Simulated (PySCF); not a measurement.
Species: N-methylpyrrole, C5H7N.
Numbering: `[CH3:1][n:2]1[cH:3][cH:4][cH:5][cH:6]1` (hydrogens: H7, H8, H9 on C1; H10 on C3; H11 on C4; H12 on C5; H13 on C6)

The same species was optimised twice, with GFN2-xTB and with PBE0-D3(BJ)/def2-SVP (PySCF), and the same property calculations (PySCF, gas phase) were run on both structures.

```json
{"coordinate": "C4–C5 (Å)", "GFN2-xTB": "1.407", "PBE0-D3(BJ)/def2-SVP": "1.420", "change": "+0.013"}
{"coordinate": "C5–C6 (Å)", "GFN2-xTB": "1.368", "PBE0-D3(BJ)/def2-SVP": "1.379", "change": "+0.011"}
{"coordinate": "C3–C4 (Å)", "GFN2-xTB": "1.368", "PBE0-D3(BJ)/def2-SVP": "1.379", "change": "+0.011"}
{"coordinate": "N2–C6 (Å)", "GFN2-xTB": "1.358", "PBE0-D3(BJ)/def2-SVP": "1.368", "change": "+0.010"}
{"coordinate": "N2–C3 (Å)", "GFN2-xTB": "1.358", "PBE0-D3(BJ)/def2-SVP": "1.368", "change": "+0.010"}
{"coordinate": "C1–N2 (Å)", "GFN2-xTB": "1.434", "PBE0-D3(BJ)/def2-SVP": "1.439", "change": "+0.005"}
{"coordinate": "C3–N2–C6 (°)", "GFN2-xTB": "108.7", "PBE0-D3(BJ)/def2-SVP": "109.1", "change": "+0.4"}
{"coordinate": "N2–C3–C4 (°)", "GFN2-xTB": "108.7", "PBE0-D3(BJ)/def2-SVP": "108.4", "change": "-0.3"}
{"coordinate": "C1–N2–C6 (°)", "GFN2-xTB": "125.6", "PBE0-D3(BJ)/def2-SVP": "125.4", "change": "-0.2"}
{"coordinate": "N2–C6–C5 (°)", "GFN2-xTB": "108.7", "PBE0-D3(BJ)/def2-SVP": "108.4", "change": "-0.3"}
{"coordinate": "C1–N2–C3 (°)", "GFN2-xTB": "125.6", "PBE0-D3(BJ)/def2-SVP": "125.4", "change": "-0.2"}
{"coordinate": "C3–C4–C5 (°)", "GFN2-xTB": "107.0", "PBE0-D3(BJ)/def2-SVP": "107.1", "change": "+0.1"}
{"coordinate": "C4–C5–C6 (°)", "GFN2-xTB": "107.0", "PBE0-D3(BJ)/def2-SVP": "107.0", "change": "0.0"}
```

Rotational constants: A = 8909, B = 3613, C = 2613 MHz (GFN2-xTB) against A = 8727, B = 3577, C = 2580 MHz (PBE0-D3(BJ)/def2-SVP). Point groups within 0.08 Å: Cs and Cs.

On the GFN2-xTB structure: HOMO (eV) -6.02 [PBE0/pcSseg-1]; LUMO (eV) 1.06 [PBE0/pcSseg-1]; dipole (D) 2.29 [PBE0/pcSseg-1]; GIAO shielding of C1 (ppm) 150.1 [PBE0/pcSseg-1]; GIAO shielding of N2 (ppm) 94.7 [PBE0/pcSseg-1]; GIAO shielding of C3/C6 (mean) (ppm) 63.2 [PBE0/pcSseg-1]; GIAO shielding of C4/C5 (mean) (ppm) 72.5 [PBE0/pcSseg-1].

Task: What do these properties become on the PBE0-D3(BJ)/def2-SVP structure?

Result: 
```csv
property,level,on GFN2-xTB,on PBE0-D3(BJ)/def2-SVP,change
HOMO (eV),PBE0/pcSseg-1,-6.02,-6.02,0.00
LUMO (eV),PBE0/pcSseg-1,1.06,0.97,-0.09
dipole (D),PBE0/pcSseg-1,2.29,2.28,-0.01
"energy, GFN2-xTB geometry as zero (kcal/mol)",PBE0/pcSseg-1,0.0,-0.3,-0.3
GIAO shielding of C1 (ppm),PBE0/pcSseg-1,150.1,148.3,-1.8
GIAO shielding of N2 (ppm),PBE0/pcSseg-1,94.7,90.5,-4.2
GIAO shielding of C3/C6 (mean) (ppm),PBE0/pcSseg-1,63.2,60.1,-3.1
GIAO shielding of C4/C5 (mean) (ppm),PBE0/pcSseg-1,72.5,69.9,-2.6
```

The heavy atoms differ by 0.012 Å rms after alignment. Among bonds between heavy atoms C4–C5 changes most (+0.013 Å). Changes are differences of the printed values. Neither structure is proved a minimum here.

Wall time of the runs with 13 atoms in the input: PBE0/pcSseg-1 NMR shielding (2 runs), 12 to 16 s each; PBE0-D3(BJ)/def2-SVP geometry optimisation, 65 s. They ran on one thread (processor not recorded). The times give a sense of scale, and aren't a controlled comparison.
